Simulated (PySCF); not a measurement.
Donors bound to Al(Cl)3. All species are isolated molecules in the gas phase. One relaxed conformer stands for each flexible species; it need not be the lowest. Strings in code marks are SMILES.

Calculation: PBE-D3(BJ)/def2-TZVP // PBE0-D3(BJ)/def2-SVP run with PySCF. All candidates: neutral, multiplicity 1. Delta-SCF ions had no search for a lower state. 

HOMO: -6.78 eV
vertical ionisation energy (Delta-SCF): 9.52 eV
HOMO–LUMO gap: 4.23 eV

### Question
Name which member has these values.
(A) [Al(Cl)3(CH3CN)]
(B) `COC`
(C) `[Cl][Al]([Cl])[Cl]`
(D) `CN(C)C`

### Answer
A, [Al(Cl)3(CH3CN)]. The others give `COC`: -5.85 eV, 9.71 eV, 6.40 eV; `CN(C)C`: -4.74 eV, 8.14 eV, 5.10 eV; `[Cl][Al]([Cl])[Cl]`: -7.96 eV, 10.85 eV, 5.77 eV
